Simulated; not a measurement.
Basis-set series for C$_{2}$H$_{4}$FNS (`NC(=S)CF`). Total charge 0; spin multiplicity 1. The structure was optimised at the PBE0-D4/def2-TZVP level. It is one conformer, not always the lowest.

```csv
functional,basis,functions,energy (Eh),HOMO (eV),LUMO (eV)
PBE0-D4,def2-SVP,94,-630.72291,-6.17,-0.73
PBE0-D4,def2-TZVPP,222,-631.13352,-6.41,-1.03
ωB97M-V,def2-SVP,94,-630.99912,-8.32,1.49
ωB97M-V,def2-TZVPP,222,-631.41768,-8.60,1.11
```

Question: Give the rows for def2-QZVPP. (Estimate.)

Answer: Computed: 
| functional | basis | functions | energy (Eh) | HOMO (eV) | LUMO (eV) |
| --- | --- | --- | --- | --- | --- |
| PBE0-D4 | def2-QZVPP | 418 | -631.15817 | -6.47 | -1.13 |
| ωB97M-V | def2-QZVPP | 418 | -631.44121 | -8.66 | 0.96 |

Positive LUMOs are unbound and depend on the basis.

Wall-clock times of runs on this molecule (9 atoms): PBE0-D4/def2-SVP single point, 1.4 s; PBE0-D4/def2-TZVP vibrational analysis, 3 min. They ran on 2 threads of Arm Neoverse V1. The hosts were shared with other jobs. The program was a development build.
